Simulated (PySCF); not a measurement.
Work out the structure from these simulated measurements.

Elements present: C, H and N. Monoisotopic mass: 78.0218 u.

| Item | Value |
| --- | --- |
| 1H NMR | chemical shifts (computed TMS as zero) by class: 6.06 (2 H) ppm [GIAO KT3/pcSseg-2] |
| Triplet | lowest triplet excitation (Tamm–Dancoff): 3.08 eV [TDA B3LYP/def2-SVPD] |
| UV, first state | lowest singlet excitation: 5.34 eV (232 nm, f = 0.500) [TDDFT B3LYP/def2-SVPD] |
| Couplings | largest of the computed one-bond spin–spin couplings (means over like bonds): 13C–1H +185.8 (×2), 13C–13C +96.3 (×2), 13C–13C +89.9, 15N–13C -19.7 (×2) Hz [B3LYP/pcJ-1] |
| 13C NMR | chemical shifts (computed TMS as zero) by class: 118.1 (2 C), 113.8 (2 C) ppm [GIAO KT3/pcSseg-2] |
| Polarisability | 61.2 au [B3LYP/def2-SVPD] |
| Rotational structure | rotational constants A, B, C: 46.625, 1.481, 1.436 GHz [PBE0-D3(BJ)/def2-SVP] |

Gas-phase values; electronic properties from PySCF, density fitting. Levels stand in brackets. Geometry: PBE0-D3(BJ)/def2-SVP; no solvent, vibrations or thermal averaging. Each NMR value is the plain mean over a class of atoms that symmetry, rotation or inversion makes alike.

Problem. Which formula fits the mass and the elements?

Solution. C4H2N2 (calculated 78.0218). No other formula that holds each of these elements comes within 0.0003 u with a fitting electron parity and a possible valence count.

Problem. Propose a structure and show how it fits.

Solution. Numbering: `[N:1]#[C:2]/[CH:3]=[CH:4]/[C:5]#[N:6]`. Its formula, C4H2N2, gives 5 degrees of unsaturation: 0 rings and 5 π bonds in the structure found. 4 carbons fall into 2 classes; from least to most shielded: alkene CH carbon [C3/C4] (118.1 ppm, 2 C), nitrile carbon [C2/C5] (113.8 ppm, 2 C). All hydrogens form one class (6.06 ppm): vinylic hydrogen. The couplings run between: +185.8 Hz, alkene CH carbon [C3] and its hydrogen (with 1 like pair); +96.3 Hz, nitrile carbon [C2] and alkene CH carbon [C3] (with 1 like pair); +89.9 Hz, alkene CH carbon [C3] and alkene CH carbon [C4]; -19.7 Hz, nitrile nitrogen [N1] and nitrile carbon [C2] (with 1 like pair). S1 is mainly HOMO→LUMO (weight 0.93); the largest Löwdin shares of the orbital it empties are 0.19 on each of 2 atoms of one kind (alkene CH carbon) and 0.18 on each of 2 atoms of one kind (nitrile nitrogen), of the orbital it fills 0.25 on each of 2 atoms of one kind (alkene CH carbon) and 0.13 on each of 2 atoms of one kind (nitrile nitrogen). The optimised geometry has point group C2h and is an asymmetric top. Structure: `N#C/C=C/C#N` (fumaronitrile). Computed isomers that give other values at the same levels: `C=C(C#N)C#N` (rotational constant A: 6.557 GHz; this holds for the one conformer computed); `N#C/C=C\C#N` (rotational constant A: 7.575 GHz; this holds for the one conformer computed); `[H]/N=C(\C#C)C#N` (lowest singlet excitation: 4.23 eV (293 nm, f = 0.002)). The assignments are read from this structure; whether some other isomer fits the data as well wasn't checked.

Wall times with 8 atoms in the input: PBE0-D3(BJ)/def2-SVP geometry optimisation (3 runs), 20 to 32 s each; B3LYP/pcJ-1 indirect spin-spin coupling, 25 s; KT3/pcSseg-2 NMR shielding, 41 s; TDDFT B3LYP/def2-SVPD (2 runs), 35 s to 1.8 min each. They ran on one thread of Intel Xeon Platinum 8259CL (where recorded). This isn't a like-for-like benchmark. Some hosts were shared with other jobs, which can slow a run.
